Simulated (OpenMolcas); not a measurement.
# LiO (lithium oxide), step by step

Wanted: a single-point energy (UHF/STO-3G), then the energy (CASSCF(3,3)/STO-3G), then the energy (CASPT2(3,3)/STO-3G), then a single-point energy (SC-NEVPT2(3,3)/STO-3G), then the energy (MRCI(3,3)/STO-3G) of LiO (lithium oxide). 

The results are computed with OpenMolcas 26.06.

## 1. The system as given

The species is LiO (2 atoms), meant as a doublet with charge 0. SMILES: `[Li][O]`. The Li1–O2 distance was set to 2.521 Å, away from the relaxed value.

Bond lengths: Li1–O2 2.521 Å.

## 2. A single-point energy at UHF/STO-3G (run 1)

File step1.input:

```
&GATEWAY
 BasLib = $CurrDir
 Coord
 2
 bohr
 Li     0.00000000     0.00000000    -1.69652053
 O      0.00000000     0.00000000     3.06747903
 Basis = STO-3G
 Group = NoSym

&SEWARD

&SCF
 UHF
 Spin = 2
 Scramble = 0.25
 PrOrbitals = 1 1
```

The basis set STO-3G is read from a file made from the Basis Set Exchange's data (not shown).

Launch:

```sh
$ export MOLCAS_MEM=1860
$ pymolcas step1.input > step1.log
```

Output:

```text
--- Start Module: gateway ---
[...]
--- Stop Module: gateway /rc=_RC_ALL_IS_WELL_ ---
--- Start Module: seward ---
[...]
      Basis functions           10
--- Stop Module: seward /rc=_RC_ALL_IS_WELL_ ---
--- Start Module: scf ---
[...]
       Convergence after  19 Iterations
[...]
::    Total SCF energy                                -81.1375325211
[...]
      Total spin, S                                     0.9157078666
[...]
      Total electronic charge=   11.000000
      Total            charge=   -0.000000
[...]
      Dipole Moment (debye):
      Origin of the operator (angstrom)=    0.0000    0.0000    0.8546
                   X= -6.0944E-05               Y=  4.3787E-06               Z=  3.2250E+00           Total=  3.2250E+00
      Quadrupole Moment (debye*angstrom):
[...]
--- Stop Module: scf /rc=_RC_ALL_IS_WELL_ ---
[...]
```

Wall time 1.5 s (1 thread of Arm Neoverse V2, shared host); peak memory 0.37 GiB.

## 3. The energy at CASSCF(3,3)/STO-3G (run 2)

File step2.input:

```
&GATEWAY
 BASLIB
 $CurrDir
 COORD
 2
 bohr
 Li     0.00000000     0.00000000    -1.69652053
 O      0.00000000     0.00000000     3.06747903
 BASIS
 STO-3G
 GROUP
 NoSym

&SEWARD

&RASSCF
 FILEORB
 $CurrDir/step1.UnaOrb
 SPIN
 2
 NACTEL
 3 0 0
 INACTIVE
 4
 RAS2
 3
 ORBLISTING
 Nothing
 ORBAPPEAR
 Compact
```

The basis set STO-3G is read from a file made from the Basis Set Exchange's data (not shown).

Launch:

```sh
$ export MOLCAS_MEM=1860
$ pymolcas step2.input > step2.log
```

Output:

```text
--- Start Module: gateway ---
[...]
--- Stop Module: gateway /rc=_RC_ALL_IS_WELL_ ---
--- Start Module: seward ---
[...]
      Basis functions           10
--- Stop Module: seward /rc=_RC_ALL_IS_WELL_ ---
--- Start Module: rasscf ---
[...]
      Number of active orbitals                  3
[...]
      Spin quantum number                      0.5
[...]
      Active orbitals                            3
[...]
      Number of CSFs                             8
[...]
      Number of root(s) required                 1
[...]
      Convergence after  9 iterations
[...]
      printout of CI-coefficients larger than  0.05 for root  1
      energy=     -81.135721
      conf/sym  111     Coeff  Weight
             1  2u0  -0.61259 0.37527
             4  udu   0.43301 0.18750
             6  uud   0.25000 0.06250
             8  0u2  -0.61215 0.37473
      Natural orbitals and occupation numbers for root  1
      sym 1:   1.000540   1.000000   0.999460
      ************************************************************************************************************************
      *                                                    Final results                                                     *
[...]
::    RASSCF root number  1 Total energy:    -81.13572140
[...]
      Total electronic charge=   11.000000
      Total            charge=   -0.000000
[...]
      Dipole Moment (debye):
      Origin of the operator (angstrom)=    0.0000    0.0000    0.8546
                   X= -2.5604E-03               Y=  1.7972E-03               Z=  3.2373E+00           Total=  3.2373E+00
      Quadrupole Moment (debye*angstrom):
[...]
--- Stop Module: rasscf /rc=_RC_ALL_IS_WELL_ ---
[...]
```

Run time: 1.4 s. Hardware: 1 thread of Arm Neoverse V2, shared host; peak memory 0.37 GiB.

## 4. The energy at CASPT2(3,3)/STO-3G (run 3)

File step3.inp:

```
>>> EXPORT MOLCAS_PRINT=2
&GATEWAY
BasLib = $CurrDir
Coord
2
bohr
Li     0.00000000     0.00000000    -1.69652053
O      0.00000000     0.00000000     3.06747903
Basis = STO-3G
Group = NoSym
&SEWARD
&RASSCF
FileOrb = $CurrDir/step2.RasOrb
Spin = 2
Nactel = 3 0 0
Inactive = 4
Ras2 = 3
OrbListing = Nothing
OrbAppear = Compact
&CASPT2
Imaginary = 0.1
Frozen = 1
```

The basis set STO-3G is read from a file made from the Basis Set Exchange's data (not shown).

Launch:

```sh
$ export MOLCAS_MEM=1860
$ pymolcas step3.inp > step3.log
```

Output:

```text
--- Start Module: gateway ---
[...]
--- Stop Module: gateway /rc=_RC_ALL_IS_WELL_ ---
[...]
      Basis functions           10
[...]
--- Start Module: rasscf ---
[...]
      Number of active orbitals                  3
[...]
      Spin quantum number                      0.5
[...]
      Active orbitals                            3
[...]
      Number of CSFs                             8
[...]
      Number of root(s) required                 1
[...]
      Convergence after  4 iterations
[...]
      printout of CI-coefficients larger than  0.05 for root  1
      energy=     -81.135721
      conf/sym  111     Coeff  Weight
             1  2u0  -0.61258 0.37526
             4  udu   0.43301 0.18750
             6  uud   0.25000 0.06250
             8  0u2  -0.61216 0.37474
      Natural orbitals and occupation numbers for root  1
      sym 1:   1.000513   1.000000   0.999487
      ************************************************************************************************************************
      *                                                    Final results                                                     *
[...]
::    RASSCF root number  1 Total energy:    -81.13572140
[...]
      Total electronic charge=   11.000000
      Total            charge=   -0.000000
[...]
      Dipole Moment (debye):
      Origin of the operator (angstrom)=    0.0000    0.0000    0.8546
                   X= -2.4313E-03               Y=  1.7939E-03               Z=  3.2371E+00           Total=  3.2371E+00
      Quadrupole Moment (debye*angstrom):
[...]
--- Stop Module: rasscf /rc=_RC_ALL_IS_WELL_ ---
--- Start Module: caspt2 ---
[...]
 ###    WARNING: User changed nr of frozen orbitals.                         ###
 ###############################################################################
[...]
      E2 (Variational):          -0.0031542266
      Total energy:             -81.1388756281
[...]
      Reference weight:           0.99789
[...]
::    CASPT2 Root  1     Total energy:    -81.13887563
[...]
--- Stop Module: caspt2 /rc=_RC_ALL_IS_WELL_ ---
[...]
```

Wall time 1.4 s (1 thread of Arm Neoverse V2, shared host); peak memory 0.37 GiB.

## 5. The energy at SC-NEVPT2(3,3)/STO-3G (run 4)

File step4.inp:

```
&GATEWAY
  BasLib
  $CurrDir
  Coord
  2
  bohr
  Li     0.00000000     0.00000000    -1.69652053
  O      0.00000000     0.00000000     3.06747903
  Basis
  STO-3G
  Group
  NoSym

&SEWARD

&RASSCF
  FileOrb
  $CurrDir/step2.RasOrb
  Spin
  2
  Nactel
  3 0 0
  Inactive
  4
  Ras2
  3
  OrbListing
  Nothing
  OrbAppear
  Compact

&CASPT2
  SC-NEVPT2
  Frozen
  1
```

The basis set STO-3G is read from a file made from the Basis Set Exchange's data (not shown).

Launch:

```sh
$ export MOLCAS_MEM=1860
$ pymolcas step4.inp > step4.log
```

Output:

```text
--- Start Module: gateway ---
[...]
--- Stop Module: gateway /rc=_RC_ALL_IS_WELL_ ---
[...]
      Basis functions           10
[...]
--- Start Module: rasscf ---
[...]
      Number of active orbitals                  3
[...]
      Spin quantum number                      0.5
[...]
      Active orbitals                            3
[...]
      Number of CSFs                             8
[...]
      Number of root(s) required                 1
[...]
      Convergence after  4 iterations
[...]
      printout of CI-coefficients larger than  0.05 for root  1
      energy=     -81.135721
      conf/sym  111     Coeff  Weight
             1  2u0  -0.61258 0.37526
             4  udu   0.43301 0.18750
             6  uud   0.25000 0.06250
             8  0u2  -0.61216 0.37474
      Natural orbitals and occupation numbers for root  1
      sym 1:   1.000513   1.000000   0.999487
      ************************************************************************************************************************
      *                                                    Final results                                                     *
[...]
::    RASSCF root number  1 Total energy:    -81.13572140
[...]
      Total electronic charge=   11.000000
      Total            charge=   -0.000000
[...]
      Dipole Moment (debye):
      Origin of the operator (angstrom)=    0.0000    0.0000    0.8546
                   X= -2.4313E-03               Y=  1.7939E-03               Z=  3.2371E+00           Total=  3.2371E+00
      Quadrupole Moment (debye*angstrom):
[...]
--- Stop Module: rasscf /rc=_RC_ALL_IS_WELL_ ---
--- Start Module: caspt2 ---
[...]
 ###    WARNING: User changed nr of frozen orbitals.                         ###
 ###############################################################################
[...]
      E2 (Variational):          -0.0033285771
[...]
      E2 (Variational):          -0.0033283612
      Total energy:             -81.1390497627
[...]
      Reference weight:           0.99754
[...]
::    SC-NEVPT2 Root  1     Total energy:    -81.13904976
[...]
--- Stop Module: caspt2 /rc=_RC_ALL_IS_WELL_ ---
[...]
```

Run time: 1.4 s. Hardware: 1 thread of Arm Neoverse V2, shared host; peak memory 0.37 GiB.

## 6. A single-point energy at MRCI(3,3)/STO-3G (run 5)

File step5.inp:

```
* LiO MRCI
>>> EXPORT MOLCAS_PRINT=2
&GATEWAY
BasLib
$CurrDir
Coord
2
bohr
Li     0.00000000     0.00000000    -1.69652053
O      0.00000000     0.00000000     3.06747903
Basis
STO-3G
Group
NoSym
&SEWARD
&RASSCF
FileOrb
$CurrDir/step2.RasOrb
Spin
2
Nactel
3 0 0
Inactive
4
Ras2
3
OrbListing
Nothing
OrbAppear
Compact
&MOTRA
LumOrb
Frozen
1
&GUGA
Electrons
9
Spin
2
Inactive
3
Active
3
CIAll
1
&MRCI
SDCI
```

The basis set STO-3G is read from a file made from the Basis Set Exchange's data (not shown).

Launch:

```sh
$ export MOLCAS_MEM=1860
$ pymolcas step5.inp > step5.log
```

Output:

```text
--- Start Module: gateway ---
[...]
--- Stop Module: gateway /rc=_RC_ALL_IS_WELL_ ---
[...]
      Basis functions           10
[...]
      Number of active orbitals                  3
[...]
      Spin quantum number                      0.5
[...]
      Active orbitals                            3
[...]
      Number of CSFs                             8
[...]
      Number of root(s) required                 1
[...]
      Convergence after  4 iterations
[...]
      printout of CI-coefficients larger than  0.05 for root  1
      energy=     -81.135721
      conf/sym  111     Coeff  Weight
             1  2u0  -0.61258 0.37526
             4  udu   0.43301 0.18750
             6  uud   0.25000 0.06250
             8  0u2  -0.61216 0.37474
      Natural orbitals and occupation numbers for root  1
      sym 1:   1.000513   1.000000   0.999487
      ************************************************************************************************************************
      *                                                    Final results                                                     *
[...]
::    RASSCF root number  1 Total energy:    -81.13572140
[...]
      Dipole Moment (debye):
      Origin of the operator (angstrom)=    0.0000    0.0000    0.8546
                   X= -2.4313E-03               Y=  1.7939E-03               Z=  3.2371E+00           Total=  3.2371E+00
      Quadrupole Moment (debye*angstrom):
[...]
      *** WARNING: Default frozen orbitals is overwritten by user input.
      *** Default values:   2
[...]
--- Start Module: guga ---
[...]
--- Stop Module: guga /rc=_RC_ALL_IS_WELL_ ---
--- Start Module: mrci ---
[...]
       (But an ACPF correction will be computed)
       USE THE DEFAULT ACPF G-VALUE GFAC=  0.22222222222222221
[...]
                      CI ENERGY:   -81.14006730
[...]
                ACPF CORRECTION:    -0.00001956
[...]
      Total electronic charge=   11.000000
      Total            charge=    0.000000
[...]
     ACPF CORRECTION:     -0.00001956
[...]
  CI State   1     Total energy:    -81.14006730     QDav:     -0.00002518     QACPF:     -0.00001956
[...]
--- Stop Module: mrci /rc=_RC_ALL_IS_WELL_ ---
[...]
```

Run time: 1.5 s. Hardware: 1 thread of Arm Neoverse V2, shared host; peak memory 0.37 GiB.

## 7. Results

| quantity | value |
| --- | --- |
| run 1, UHF/STO-3G: total energy | -81.13753 Eh |
| run 1, UHF/STO-3G: dipole moment | 3.23 D |
| run 1, UHF/STO-3G: HOMO energy (highest over α and β) | -4.23 eV |
| run 1, UHF/STO-3G: LUMO energy (lowest over α and β) | 3.60 eV |
| run 1, UHF/STO-3G: ⟨S²⟩ | 1.754 |
| run 2, CASSCF(3,3)/STO-3G: total energy | -81.13572 Eh |
| run 2, CASSCF(3,3)/STO-3G: dipole moment (CASSCF density) | 3.24 D |
| run 3, CASPT2(3,3)/STO-3G: total energy | -81.13888 Eh |
| run 3, CASPT2(3,3)/STO-3G: dipole moment (CASSCF density) | 3.24 D |
| run 4, SC-NEVPT2(3,3)/STO-3G: total energy | -81.13905 Eh |
| run 4, SC-NEVPT2(3,3)/STO-3G: dipole moment (CASSCF density) | 3.24 D |
| run 5, MRCI(3,3)/STO-3G: total energy | -81.14007 Eh |
| run 5, MRCI(3,3)/STO-3G: dipole moment (CASSCF density) | 3.24 D |

What this shows: ⟨S²⟩ (run 1, UHF/STO-3G) is 1.75 where a pure doublet has 0.75: the reference is spin-contaminated.
